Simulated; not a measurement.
Results of PBE (plane waves, PAW) for 1T (CdI2-type) TaSe2 (undistorted form, which takes a superstructure on cooling).

Settings: plane-wave cutoff 520 eV, scalar-relativistic PAW data made under PBE.

Computed at the level's own relaxed cell.

Problem. Predict the volume per atom, lattice parameter a and c axis length.

Solution. 
volume per atom: 24.60 Å³/atom
lattice parameter a: 3.498 Å
c axis length: 6.965 Å

Note: the cell comes from a level without a dispersion term, which matters for the spacing of layers, chains or molecules; the relaxation could not lower the start's symmetry, so the cell can be a saddle point above a distorted one; the bulk modulus comes from volumes at which shape and atoms were relaxed; the cell has widely spaced layers and the level no dispersion term, so their spacing and the moduli can rest on weak binding.

Spin–orbit coupling is not included.

Computed values are for the static lattice.

The program is a first-principles code.
